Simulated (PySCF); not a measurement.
C$_{2}$H$_{6}$O, charge -1, doublet, at the geometry of the source list (a state made from the parent by changing its charge; the spin is typed, not shown lowest) (in this run its highest filled SCF level lies above zero, so its values depend strongly on the basis, on diffuse functions most of all). Base run: M06/3-21G run with PySCF.

Geometry (Å):
```xyz
9

C      1.1664     0.0549    -0.0803
O     -0.0354     0.2529    -0.7783
C     -1.1701    -0.0284    -0.0011
H      1.2691    -0.9873     0.2480
H      1.2275     0.7068     0.8005
H      1.9715     0.2995    -0.7696
H     -1.1760    -1.0745     0.3310
H     -2.0354     0.1566    -0.6337
H     -1.2176     0.6196     0.8834
```
Charge -1, spin multiplicity 2.
Orbitals are unrestricted.
All else is at PySCF's defaults.
Base energy -153.90491 Eh.

The base run was repeated with changes; each row names its change, and settings that it needs were set with it.

| change | ΔE vs base (mEh) | grid points | electrons on the grid |
|---|---|---|---|
| base | 0.000 | 101168 | 27.00003 |
| grids.atom_grid = (150, 974) | 0.013 | 732784 | 27.00000 |
| grids.atom_grid = (75, 302) | 0.003 | 131352 | 27.00003 |
| grids.prune = off | 0.000 | 158552 | 27.00003 |
| grids.level = 0 | 12.218 | 6984 | 27.00300 |
| grids.level = 5 | 0.012 | 270176 | 27.00000 |
| grids.atom_grid = (99, 590) | 0.011 | 293120 | 27.00000 |
| grids.prune = dft.gen_grid.treutler_prune | 0.122 | 86624 | 27.00003 |
| grids.radi_method = gauss_chebyshev | 0.011 | 99080 | 27.00003 |
| grids.level = 4 | 0.010 | 179728 | 27.00000 |
| grids.radi_method = mura_knowles | 0.005 | 97064 | 27.00003 |

Open shells are given as the SCF converged; they aren't shown to be the lowest states, and a large step between rows can be another state.
